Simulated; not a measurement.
# What each rung costs, and what it gives

The pair of CO (SMILES [C-]#[O+], atoms 1–2) and CH2F2 (SMILES FCF, atoms 3–7), both closed shells, in one local arrangement (a lower one may exist), relaxed at PBE0-D4/def2-TZVP:

C1  (0.353, 0.293, -2.259)
O2  (-0.314, -0.092, -3.077)
F3  (-1.094, 0.586, 0.688)
C4  (0.046, -0.008, 1.110)
F5  (0.068, -1.275, 0.637)
H6  (0.899, 0.536, 0.698)
H7  (0.041, -0.041, 2.203)
(Å)

Interaction energies are counterpoise-corrected; the time is that of the whole pair.

Computed with an electronic-structure code (basis: as named in each row); correlated methods freeze the cores. B3LYP uses VWN-RPA correlation. Extrapolation: Hartree–Fock as exp(−7.88 √X), correlation as X^−2.97.

Times are rough, for one single point on 4 threads of a shared host (Intel Xeon Platinum 8375C).

The estimate by CCSD(T) at an estimated basis limit (MP2 extrapolated from triple and quadruple zeta, plus CCSD(T) − MP2 in triple zeta) is -0.052 eV.

```
   method        basis  time (s)  interaction energy (eV)  method less estimate
       HF       STO-3G   under 1                   -0.006                 0.046
   PBE-D4       STO-3G   under 1                   -0.041                 0.011
    SPW92     def2-SVP   under 1                   -0.082                -0.029
   PBE-D4     def2-SVP   under 1                   -0.060                -0.008
 B3LYP-D4        6-31G   under 1                   -0.065                -0.013
  PBE0-D4     def2-SVP   under 1                   -0.055                -0.003
  wB97M-V     def2-SVP         1                   -0.049                 0.003
   PBE-D4  def2-TZVPPD         1                   -0.058                -0.006
revPBE-D4  def2-TZVPPD         1                   -0.044                 0.008
  BLYP-D4  def2-TZVPPD         1                   -0.041                 0.011
  CCSD(T)     def2-SVP         2                   -0.023                 0.029
  PBE0-D4  def2-TZVPPD         2                   -0.053                -0.001
 B3LYP-D4  def2-TZVPPD         2                   -0.048                 0.004
r2SCAN-D4  def2-TZVPPD         2                   -0.051                 0.001
 HSE06-D4  def2-TZVPPD         2                   -0.053                -0.001
   B2PLYP  def2-TZVPPD         3                   -0.026                 0.026
  wB97X-V  def2-TZVPPD         3                   -0.056                -0.004
   B97M-V  def2-TZVPPD         4                   -0.055                -0.002
  wB97M-V  def2-TZVPPD         4                   -0.053                -0.001
      MP2  def2-QZVPPD         8                   -0.051                 0.001
  CCSD(T)  def2-TZVPPD        55                   -0.047                 0.005
```

The T1 diagnostic stays at or below 0.020.
